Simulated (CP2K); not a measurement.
**Si2H5O− (SMILES [SiH2-]O[SiH3]) at PM3**

What is the energy difference between two shapes of Si2H5O− at PM3? 

Program for the calculation: CP2K 2026.2.

## Step 1: The molecule

Si2H5O− has 8 atoms, charge -1, and is taken as a singlet. As SMILES, `[SiH2-]O[SiH3]`. The coordinates come from a GFN2-xTB relaxation. This is one conformer, not always the lowest.

Bond lengths: Si1–O2 1.766 Å, O2–Si3 1.558 Å, Si1–H4 1.507 Å, Si1–H5 1.507 Å, Si3–H6 1.483 Å, Si3–H7 1.485 Å, Si3–H8 1.480 Å. Angles: Si1–O2–Si3 143.9°, O2–Si1–H4 98.3°, O2–Si1–H5 98.6°, O2–Si3–H6 108.8°, O2–Si3–H7 110.1°, O2–Si3–H8 117.3°, H4–Si1–H5 98.0°, H6–Si3–H7 108.0°, H6–Si3–H8 106.2°, H7–Si3–H8 106.0°.

## Step 2: Energy and forces at PM3

Contents of run.inp:

```
&GLOBAL
    PROJECT run
    RUN_TYPE ENERGY_FORCE
    PRINT_LEVEL MEDIUM
&END GLOBAL

&FORCE_EVAL
    METHOD Quickstep
    &DFT
        CHARGE -1
        ! Quickstep
        &QS
            METHOD PM3
            EPS_DEFAULT 1.0E-10
            &SE
                &COULOMB
                    CUTOFF [angstrom] 50
                    RC_RANGE [angstrom] 0
                &END COULOMB
                &EXCHANGE
                    CUTOFF [angstrom] 50
                    RC_RANGE [angstrom] 0
                &END EXCHANGE
            &END SE
        &END QS
        &POISSON
            PERIODIC NONE
            POISSON_SOLVER ANALYTIC
        &END POISSON
        &SCF
            SCF_GUESS ATOMIC
            EPS_SCF 1.0E-07
            MAX_SCF 80
            &DIAGONALIZATION
                ALGORITHM STANDARD
            &END DIAGONALIZATION
            &MIXING
                METHOD DIRECT_P_MIXING
                ALPHA 0.4
            &END MIXING
        &END SCF
        ! extra output
        &PRINT
            &MOMENTS
                PERIODIC F
                REFERENCE COM
                MAX_MOMENT 1
            &END MOMENTS
            &MO ON
                ENERGIES T
                OCCUPATION_NUMBERS T
                NDIGITS 6
                &EACH
                    QS_SCF 0
                &END EACH
                ADD_LAST NUMERIC
            &END MO
            &HIRSHFELD OFF
            &END HIRSHFELD
        &END PRINT
    &END DFT
    &SUBSYS
        &CELL
            ABC 19.4 19.9 20.2
            PERIODIC NONE
        &END CELL
        &COORD
            Si    -1.594570     0.686780    -1.042090
            O     -0.672910    -0.455190    -0.059600
            Si     0.689930    -0.684420     0.659530
            H     -0.565370     0.928600    -2.116000
            H     -1.346610     1.932410    -0.231050
            H      1.223260    -2.009660     0.261750
            H      0.496230    -0.691210     2.131730
            H      1.770030     0.292690     0.395720
        &END COORD
        &TOPOLOGY
            &CENTER_COORDINATES
            &END CENTER_COORDINATES
        &END TOPOLOGY
    &END SUBSYS
    ! extra output
    &PRINT
        &FORCES ON
        &END FORCES
    &END PRINT
&END FORCE_EVAL
```

Run with:

```
$ OMP_NUM_THREADS=1 cp2k.psmp -i run.inp -o run.out
```

The log of the run:

```text
CP2K| version string:                                       CP2K version 2026.2
[...]
 GLOBAL| Method name                                                        CP2K
[...]
 GLOBAL| Run type                                                   ENERGY_FORCE
[...]
                             - Atoms:                                          8
[...]
                             - Spherical basis functions:                     17
[...]
 Number of electrons:                                                         20
[...]
     1 P_Mix/Diag. 0.40E+00    0.0     0.80754542       -15.5809521005 -1.56E+01
[...]
    21 DIIS/Diag.  0.38E-07    0.0     0.00000005       -19.0028756055 -7.11E-14
  *** SCF run converged in    21 steps ***
  Core-core repulsion energy [eV]:                            739.27933348236604
  Core Hamiltonian energy [eV]:                              -815.16250454915416
  Two-electron integral energy [eV]:                         -882.42274282339224
  Electronic energy [eV]:                                   -1256.37387596085023
  Total energy [eV]:                                         -517.09454247848419
  Atomic reference energy [eV]:                               513.56521365234630
  Heat of formation [kcal/mol]:                               -81.38826265802939
[...]
 SE_DIPOLE| Moment [Debye]         -5.71753709       1.82801399      -3.37419735
 SE_DIPOLE| Derivative [a.u.]       0.00000000       0.00000000       0.00000000
 ENERGY| Total FORCE_EVAL ( QS ) energy [hartree]            -19.002875605457163
 FORCES| Atomic forces [hartree/bohr]
 FORCES|   Atom     x               y               z               |f|
 FORCES|      1  2.48690312E-02 -3.43871047E-02  2.86488896E-02   5.12025445E-02
 FORCES|      2 -9.37462778E-02  2.38095910E-02 -5.34279110E-02   1.10497977E-01
 FORCES|      3  4.74198276E-02 -1.07515737E-03  2.21324288E-02   5.23415744E-02
 FORCES|      4  3.41184929E-03  6.31510120E-03 -8.16386699E-03   1.08705999E-02
 FORCES|      5 -1.14302321E-04  1.07291185E-02  4.55952341E-04   1.07394107E-02
 FORCES|      6  6.64089503E-03 -9.32701314E-03  4.19281490E-04   1.14573321E-02
 FORCES|      7  2.45129802E-03 -1.76680953E-03  1.04680533E-02   1.08954402E-02
 FORCES|      8  9.06767895E-03  5.70227410E-03 -5.32827463E-04   1.07248607E-02
 FORCES| Sum    -8.32667268E-17 -8.32667268E-17  6.93889390E-18
 FORCES| Total atomic force                                       1.17961196E-16
[...]
```

Run time: 0.4 s. Hardware: 1 thread of Arm Neoverse N1, shared host; peak memory 0.14 GiB.

## Step 3: The distorted shape at the same level

Contents of calc.inp:

```
&GLOBAL
  PROJECT calc
  RUN_TYPE ENERGY_FORCE
  PRINT_LEVEL MEDIUM
&END

&FORCE_EVAL
  METHOD QUICKSTEP
  &DFT
    CHARGE -1
    &QS
      METHOD PM3
      EPS_DEFAULT 1.0E-10
      &SE
        &COULOMB
          CUTOFF [angstrom] 50
          RC_RANGE [angstrom] 0
        &END
        &EXCHANGE
          CUTOFF [angstrom] 50
          RC_RANGE [angstrom] 0
        &END
      &END
    &END
    &POISSON
      PERIODIC NONE
      POISSON_SOLVER ANALYTIC
    &END
    &SCF
      SCF_GUESS ATOMIC
      EPS_SCF 1.0E-07
      MAX_SCF 80
      &DIAGONALIZATION
        ALGORITHM STANDARD
      &END
      &MIXING
        METHOD DIRECT_P_MIXING
        ALPHA 0.4
      &END
    &END
    &PRINT
      &MOMENTS
        PERIODIC F
        REFERENCE COM
        MAX_MOMENT 1
      &END
      &MO ON
        ENERGIES T
        OCCUPATION_NUMBERS T
        NDIGITS 6
        &EACH
          QS_SCF 0
        &END
        ADD_LAST NUMERIC
      &END
      &HIRSHFELD OFF
      &END
    &END
  &END
  &SUBSYS
    &CELL
      ABC 19.4 20 20.2
      PERIODIC NONE
    &END
    &COORD
      Si    -1.626422     0.597509    -0.995337
      O     -0.656100    -0.487004    -0.086240
      Si     0.629119    -0.620237     0.589534
      H     -0.607899     0.962814    -2.087357
      H     -1.516589     2.014787    -0.126192
      H      1.207912    -1.961139     0.235039
      H      0.545406    -0.694771     2.150943
      H      1.823326     0.272613     0.374838
    &END
    &TOPOLOGY
      &CENTER_COORDINATES
      &END
    &END
  &END
  &PRINT
    &FORCES ON
    &END
  &END
&END
```

Run with:

```
$ OMP_NUM_THREADS=1 cp2k.psmp -i calc.inp -o calc.out
```

The log of the run:

```text
CP2K| version string:                                       CP2K version 2026.2
[...]
 GLOBAL| Method name                                                        CP2K
[...]
 GLOBAL| Run type                                                   ENERGY_FORCE
[...]
                             - Atoms:                                          8
[...]
                             - Spherical basis functions:                     17
[...]
 Number of electrons:                                                         20
[...]
     1 P_Mix/Diag. 0.40E+00    0.0     0.80972312       -15.5458878203 -1.55E+01
[...]
    21 DIIS/Diag.  0.59E-07    0.0     0.00000007       -18.9815854338  1.78E-14
  *** SCF run converged in    21 steps ***
  Core-core repulsion energy [eV]:                            743.50116063797634
  Core Hamiltonian energy [eV]:                              -815.26602308669624
  Two-electron integral energy [eV]:                         -889.50068999022812
  Electronic energy [eV]:                                   -1260.01636808181024
  Total energy [eV]:                                         -516.51520744383402
  Atomic reference energy [eV]:                               513.56521365234630
  Heat of formation [kcal/mol]:                               -68.02847832229010
[...]
 SE_DIPOLE| Moment [Debye]         -5.25555402       1.63420613      -3.00090267
 SE_DIPOLE| Derivative [a.u.]       0.00000000       0.00000000       0.00000000
 ENERGY| Total FORCE_EVAL ( QS ) energy [hartree]            -18.981585433751690
 FORCES| Atomic forces [hartree/bohr]
 FORCES|   Atom     x               y               z               |f|
 FORCES|      1  1.18945698E-02  1.85984698E-02  2.32221773E-02   3.20414323E-02
 FORCES|      2 -1.46167316E-01  2.51315177E-02 -7.43596754E-02   1.65909128E-01
 FORCES|      3  1.30857993E-01 -1.96385986E-02  8.31030654E-02   1.56254947E-01
 FORCES|      4 -1.75532587E-03  4.57956857E-03 -1.59929927E-03   5.15862146E-03
 FORCES|      5 -4.21446647E-04 -2.84289987E-02 -1.83479695E-02   3.38383447E-02
 FORCES|      6  5.69104297E-03 -7.76052556E-03  3.53028252E-04   9.63007560E-03
 FORCES|      7 -1.34131713E-04  1.59826479E-03 -9.95591542E-03   1.00842795E-02
 FORCES|      8  3.46148198E-05  5.92030200E-03 -2.41541141E-03   6.39416814E-03
 FORCES| Sum    -3.12250226E-16  1.38777878E-17  1.24900090E-16
 FORCES| Total atomic force                                       3.36590001E-16
[...]
```

Run time: 0.4 s. Hardware: 1 thread of Arm Neoverse N1, shared host; peak memory 0.14 GiB.

## Step 4: Summary of results

Level: PM3.

| quantity | value |
| --- | --- |
| first shape: total energy | -19.00288 Eh |
| first shape: HOMO energy | -2.31 eV |
| first shape: heat of formation at this unrelaxed shape | -81.4 kcal/mol |
| first shape: largest force on an atom | 5.682 eV/Å |
| distorted shape: total energy | -18.98159 Eh |
| distorted shape: HOMO energy | -2.35 eV |
| distorted shape: heat of formation at this unrelaxed shape | -68.0 kcal/mol |
| distorted shape: largest force on an atom | 8.531 eV/Å |
| energy change with the atoms displaced | 0.579 eV |

What this shows: With the atoms displaced the energy rises by 0.58 eV (55.9 kJ/mol). The first shape isn't relaxed at this level, so the change isn't measured from a minimum. The largest force (first shape) is 5.68 eV/Å: the shape isn't a stationary point for this species at this level.
